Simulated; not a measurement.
Results of PBE (plane waves, PAW) for bcc W.

Settings: plane-wave cutoff 520 eV, 28×28×28 k mesh, Fermi–Dirac smearing of 0.088 eV (set automatically), no spin polarisation, scalar-relativistic PAW data made under PBE.

Computed at the level's own relaxed cell.

Hill averages of the elastic tensor: K = 302.9 GPa, G = 146.8 GPa. Volume 16.134 Å³/atom, mean atomic mass 183.840 u.

**Question.** Work out the density, the sound velocities of a polycrystal and the elastic Debye temperature, and Pugh's ratio at this level.

**Answer.** ρ = 1.66054 × 183.840/16.134 = 18.921 g/cm³. v_l = √[(K + 4G/3)/ρ] = 5.134 km/s and v_t = √(G/ρ) = 2.785 km/s. The mean follows from 3/v_m³ = 1/v_l³ + 2/v_t³: v_m = 3.107 km/s. Θ_D = (ħ/k_B) v_m (6π²/V)^(1/3) = 76.38 K Å s/km × 3.107 × 1.5425 Å⁻¹ = 366 K, counting all atoms of the cell. K/G = 2.06, to be set beside Pugh's rough bound of 1.75 between brittle and ductile metals.

Note: shear constants of such metals converge slowly with the k mesh.

The program is a code for electronic structure.
